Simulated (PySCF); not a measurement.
NICS in rings of unrelated molecules.

NICS is the negative of the GIAO shielding at a point without a nucleus: at the ring centre (0) and 1 Å above and below it (1); zz is the component along the ring normal. Level: GIAO PBE0/pcSseg-1 (PySCF, non-relativistic, gas phase) on the PBE0-D3(BJ)/def2-SVP geometries, one conformer each. Atom numbers follow the mapped SMILES.

Problem. Order these rings by mean NICS(1)zz, lowest (most negative) first (ppm).
A. ring C2–C3–C4–S5–C6 in `[F:1][c:2]1[cH:3][cH:4][s:5][cH:6]1`
B. ring C1–C2–C3–C4–C5–C6 in `[cH:1]1[cH:2][cH:3][c:4]2[c:5]([cH:6]1)[CH+:7][c:8]1[cH:9][cH:10][cH:11][cH:12][c:13]1[CH2:14]2` (charge +1)
C. ring C3–C5–C6–C7 in `[CH:1]#[C:2][C:3]1([CH3:4])[CH2:5][CH2:6][CH2:7]1`
D. ring C2–C3–C4–O5–C6–C7 in `[O:1]=[c:2]1[cH:3][cH:4][o:5][cH:6][cH:7]1`
E. ring Si4–C5–C6–Si7–N8 in `[SiH3:1][N:2]([SiH3:3])[Si@@H:4]1[CH2:5][CH2:6][SiH2:7][NH:8]1`
F. ring C6–C7–C8 in `[CH3:1][O:2][CH2:3][P@H+:4]([CH3:5])[CH:6]1[CH2:7][CH2:8]1` (charge +1)

Solution. A (-26.1), B (-24.1), F (-22.8), D (-7.2), E (-1.0), C (2.6).

| SMILES | ring | NICS(0) | NICS(1) | NICS(1)zz | HOMA | rms pucker (Å) | ring atoms with four or more neighbours |
| --- | --- | --- | --- | --- | --- | --- | --- |
| Fc1ccsc1 | 5-membered ring with S; formal bonds all aromatic | -14.6 | -11.2 | -26.1 | 0.84 | 0.00 | 0 |
| c1ccc2c(c1)[CH+]c1ccccc1C2 | 6-membered carbocycle; formal bonds all aromatic | -6.2 | -10.2 | -24.1 | 0.87 | 0.00 | 0 |
| COC[P@H+](C)C1CC1 | 3-membered carbocycle; formal bonds all single | -44.5 | -8.7 | -22.8 | – | 0.00 | 3 |
| O=c1ccocc1 | 6-membered ring with O; bonds drawn aromatic by RDKit's count | -0.1 | -3.9 | -7.2 | -0.04 | 0.00 | 0 |
| [SiH3]N([SiH3])[Si@@H]1CC[SiH2]N1 | 5-membered ring with N and 2 Si; formal bonds all single | -5.2 | -3.0 | -1.0 | – | 0.16 | 4 |
| C#CC1(C)CCC1 | 4-membered carbocycle; formal bonds all single | -2.1 | -1.1 | 2.6 | – | 0.12 | 4 |

NICS(0) gives another order. The isotropic NICS(1) gives the same order. HOMA uses Krygowski's 1993 parameters; it is left out where a ring has a four-coordinate atom, a triple bond, no multiple bond or a kind of bond without parameters. NICS(1) and NICS(1)zz are means over the two faces.

Run times: 6 timed runs behind this (PBE0/pcSseg-1 NMR shielding; inputs of 9 to 25 atoms) needed 9.3 to 96 s of wall time each (median 27 s), on one thread of various Arm Neoverse and Intel Xeon processors (where recorded). Some hosts were shared with other jobs.
